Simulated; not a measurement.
Results of r²SCAN (plane waves, PAW) for GeS (Pnma, No. 62).

Run with plane-wave cutoff 560 eV, 16×14×6 k mesh (along the axes of the cell as run), Fermi–Dirac smearing 0.05 eV, scalar-relativistic PAW data made under PBE.

Energies at three volumes about the minimum:

```json
[
 {"V (Å³/atom)": "21.669", "E − E_lowest (meV/atom)": "0.54"},
 {"V (Å³/atom)": "22.111", "E − E_lowest (meV/atom)": "0.00"},
 {"V (Å³/atom)": "22.553", "E − E_lowest (meV/atom)": "0.47"}
]
```

Fit a parabola by hand: where is the minimum, and what is the bulk modulus?

Slopes: (0.00 − 0.54)/(22.111 − 21.669) = -1.222 and (0.47 − 0.00)/(22.553 − 22.111) = 1.063 meV/Å³. Curvature E″ = 2 × (1.063 − (-1.222))/(22.553 − 21.669) = 5.170 meV/Å⁶. From the middle of the first interval, the slope vanishes at V0 = 21.8900 − (-1.222)/5.170 = 22.126 Å³/atom. B = V0 E″ = 22.126 × 5.170 meV/Å³ × 0.1602 GPa per meV/Å³ = 18.3 GPa. The full Birch–Murnaghan fit to all volumes gives V0 = 22.113 Å³/atom and B0 = 18.2 GPa.

Shape and atoms are relaxed at each volume.

Note: for a layered or molecular solid the relaxed cell lies over 5 % above the published volume, where the minimum can be shallow; the cell comes from a level without a dispersion term, which matters for the spacing of layers, chains or molecules; the volume lies 8 % above that of the published cell; the bulk modulus comes from volumes at which shape and atoms were relaxed.
